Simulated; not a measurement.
Input file:

```yaml
crystal:
  periodic: [false, false, false]
  atoms:
    - {symbol: Ge, position_ang: [0.000000, 0.000000, 1.851207]}
    - {symbol: B, position_ang: [0.000000, 0.000000, -0.111603]}
    - {symbol: H, position_ang: [0.000000, 0.000000, -1.739603]}
basis:
  gaussian: {orbitals: cc-pVTZ-DK}
magnetization: {spin_polarized: false}
correlation: {method: ccsd_t, electrons: outside_noble_gas}
scf: {lower_state_search: off}
output: {forces: true}
```

```sh
$ dft run in.yaml --threads 1 --pin off --events-out ev --progress --plain --max-ram 2393MiB
```

Output:

```
these checks for a lower state are left out or cut short: starts, cluster_reference, orbital_swaps, neighbouring_geometries, increment
542 factors; integrals over basis functions are off by at most 1.3e-3 eV
mean field evaluation 1: about -57747.3840 eV, gradient 8.9e0 eV
mean field evaluation 2: about -57747.4288 eV, gradient 9.0e0 eV
mean field evaluation 4: about -57748.1348 eV, gradient 1.6e0 eV
mean field evaluation 8: about -57748.1508 eV, gradient 2.6e-1 eV
mean field evaluation 16: about -57748.1521 eV, gradient 2.6e-6 eV
mean field -57748.15211253 eV, -2122.2054470321 hartree, gradient 2.6e-6 eV, S^2 0.000000; 0 other end points of the search recorded, 0 dependent functions left out; unrestricted orbitals would lower it
15 core orbitals not correlated: weight in the atoms' cores, before any rotation towards them, 1.000 or more for the frozen orbitals, at most 0.000 for the correlated occupied ones
reference -57748.15211253 eV, -2122.2054470321 hartree; 4, 4 occupied and 68, 68 virtual orbitals, 542 factors
second order -4.68232649 eV of doubles, -0.00000000 eV of singles
cycle   1  -5.21994068 eV  change   -5.4e-1 eV  update   8.7e-2
cycle   2  -5.51454572 eV  change   -2.9e-1 eV  update   3.8e-2
cycle   3  -5.58098138 eV  change   -6.6e-2 eV  update   1.7e-2
cycle   4  -5.58571149 eV  change   -4.7e-3 eV  update   8.1e-3
cycle   5  -5.58800777 eV  change   -2.3e-3 eV  update   5.2e-3
cycle   6  -5.58850392 eV  change   -5.0e-4 eV  update   3.5e-3
cycle   7  -5.58945976 eV  change   -9.6e-4 eV  update   1.8e-3
cycle   8  -5.59026126 eV  change   -8.0e-4 eV  update   7.4e-4
cycle   9  -5.59000852 eV  change    2.5e-4 eV  update   2.9e-4
cycle  10  -5.58999828 eV  change    1.0e-5 eV  update   1.0e-4
cycle  11  -5.59003445 eV  change   -3.6e-5 eV  update   4.2e-5
cycle  12  -5.59002849 eV  change    6.0e-6 eV  update   1.3e-5
cycle  13  -5.59002665 eV  change    1.8e-6 eV  update   4.7e-6
cycle  14  -5.59002161 eV  change    5.0e-6 eV  update   1.7e-6
perturbative correction -0.30400861 eV, -0.0111721105 hartree
the calculation of the forces begins
Total energy: -57754.04614275 eV, -2122.4220486476 hartree
Relativity: scalar
Atom 0 at     0.000000     0.000000     1.851207 Å, force     0.000000     0.000000     0.544103 eV/Å
Atom 1 at     0.000000     0.000000    -0.111603 Å, force     0.000000    -0.000000    -4.422961 eV/Å
Atom 2 at     0.000000     0.000000    -1.739603 Å, force    -0.000000     0.000000     3.878858 eV/Å
Dipole moment:     0.000000    -0.000000     0.067677 e Å
Checks for a lower state left out: starts, cluster_reference, orbital_swaps, neighbouring_geometries, increment
```

Forces (eV/Å):
```
Ge   0.000  0.000  0.544
B    0.000  0.000 -4.423
H    0.000  0.000  3.879
```

Ran on 1 thread of Intel Xeon 6975P-C, shared host: 3.4 s wall, 0.25 GiB peak host memory.
